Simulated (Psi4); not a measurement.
A dimer, CH4 ··· C2H6 (SMILES C and CC); the first 5 atoms form monomer A.

```
13

C      0.0000     0.0000     0.0000
H     -0.6017     0.8909    -0.1750
H     -0.4722    -0.8568    -0.4787
H      0.0787    -0.1803     1.0712
H      0.9952     0.1463    -0.4176
C     -1.8994    -3.0099     1.0111
C     -2.9059    -3.4870    -0.0324
H     -1.1176    -3.7536     1.1776
H     -2.3832    -2.8199     1.9712
H     -1.4124    -2.0841     0.6986
H     -2.4221    -3.6771    -0.9926
H     -3.3930    -4.4128     0.2801
H     -3.6877    -2.7434    -0.1990
```

Problem. What interaction energy does SAPT0/jun-cc-pVDZ, frozen core (Psi4 1.11) give, and which attractive term is the largest?

Solution. Total 1.19 kcal/mol: electrostatics -1.19, exchange 4.20, induction -0.42, dispersion -1.39. The most attractive term is dispersion.
